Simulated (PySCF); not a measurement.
Metal–ligand bonds in Zn(OCH3)1–Y. Isolated molecules, 0 K electronic values unless said otherwise. One relaxed conformer stands for each flexible species; it need not be the lowest. Multiplicities are imposed; where one is given, others were not computed. Strings in code marks are SMILES.

Computed with PBE-D3(BJ)/def2-TZVP // BP86-D3(BJ)/def2-SVP run with PySCF 2.14.0. 

```tsv
species	LUMO (eV)	charge on the central atom (Mulliken) (e)	HOMO (eV)	coordination number
ligand removed as a radical ([Zn(OCH3)])	–	0.27	–	1
Y = Cl	___	0.50	-6.26	2
free radical CH3 (`[CH3]`)	–	–	–	–
free radical OCH3 (`[O]C`)	–	–	–	–
```

**Question.** Complete the blanks.

**Answer.** 
- Y = Cl, LUMO (eV): -2.35
